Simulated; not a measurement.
# BF (singlet): wave-function methods side by side at distance B1–F2 = 1.707 Å, cc-pVDZ

The task here is to estimate one member of a computed series from the others.

The runs use an electronic-structure code, Gaussian basis; cc-pVDZ, core rule «outside noble gas», up to 2 orbitals frozen.

Plan: UHF; CCSD(T) on RHF; CCSD(T) on UHF; BCCD(T) on RHF; CISD; CCSDT(Q) on RHF; CCSDT(Q) on UHF; CCSDTQ on RHF; CASSCF and MRCISD+Q, 2 electrons in 2 orbitals; CASSCF and NEVPT2, 2 electrons in 2 orbitals.

32 further runs of the same task are left out: 14 for a known fault of the program, 14 that didn't finish, 4 set aside as unsound or not needed.

## The geometry

The geometry derives from a PBE0/def2-TZVP stationary point (not a proven minimum). One bond is set to the value named and the two fragments are kept rigid.

2 atoms, charge 0, spin multiplicity 1.

Atoms are counted from 1 here; the program's logs count them from 0.

No contacts short enough for the rule that draws bonds.

The first run:

File in.yaml:

```yaml
crystal:
  periodic: [false, false, false]
  atoms:
    - {symbol: B, position_ang: [0.000000, 0.000000, 0.000000]}
    - {symbol: F, position_ang: [0.000000, 0.000000, 1.707000]}
basis:
  gaussian: {orbitals: cc-pVDZ}
magnetization: {spin_polarized: true, initial_magnetization: 0}
hamiltonian: {xc: hf}
output: {orbitals: {seedname: orbitals}}
```

On the command line:

```
dft run in.yaml --threads 1 --pin off --events-out ev --progress --plain --max-ram 2393MiB
```

Among the steps run: UHF; CCSD(T) on RHF; CCSD(T) on UHF; BCCD(T) on RHF; CISD; CCSDT(Q) on RHF; CCSDT(Q) on UHF; CCSDTQ on RHF; CASSCF and MRCISD+Q, 2 electrons in 2 orbitals; CASSCF and NEVPT2, 2 electrons in 2 orbitals.

One of the session's tables, all rows but one given; the rest of the session is left out.

| method | from RCCSDTQ (kJ/mol) |
| --- | --- |
| RHF | ? |
| UHF | +750.9 |
| RMP2 | +72.9 |
| CISD | +78.2 |
| RCCSD | +25.9 |
| RCCSD(T) | +4.5 |
| BCCD(T) | +3.2 |
| RCCSDT | +2.3 |
| RCCSDT(Q) | -1.0 |
| RCCSDTQ | 0 |
| CASSCF pair | +685.3 |
| MRCISD pair | +66.8 |
| MRCISD+Q pair | +8.9 |

Estimate the missing values for RHF.

The run gave: from RCCSDTQ (kJ/mol): +751.2. In the column «from RCCSDTQ (kJ/mol)» it is the highest.

Among the levels timed on like hardware and quicker than the yardstick, those that no quicker one beats, quickest first: UHF (0.18 s, +750.9 kJ/mol); BCCD(T) (0.24 s, +3.2 kJ/mol); RCCSDT(Q) (1.1 s, -1.0 kJ/mol). Runs this short are mostly start-up, so their order is noise.

Not comparable, so not listed: CCSD(T) on UHF; CCSDT(Q) on UHF; CASSCF and NEVPT2, 2 electrons in 2 orbitals (they don't share determinant, frozen orbitals or solution with the rows shown, or repeat one).

Caveats from the session: Warnings in the runs' records: passed over end.

Time and hardware: 10 timed runs behind this (inputs of 2 atoms) took 0.18 to 44 s of wall time each (median 0.49 s), on one thread of Intel Xeon Platinum 8488C. For example: BCCD(T)/cc-pVDZ, 0.24 s; CCSD(T)/cc-pVDZ (2 runs), 0.3 to 0.99 s each; CCSDT(Q)/cc-pVDZ (2 runs), 1.1 to 4.4 s each; CCSDTQ/cc-pVDZ, 44 s. The times give a sense of scale, and aren't a controlled comparison. The hosts were shared, so the times are rough. The program was a development build.
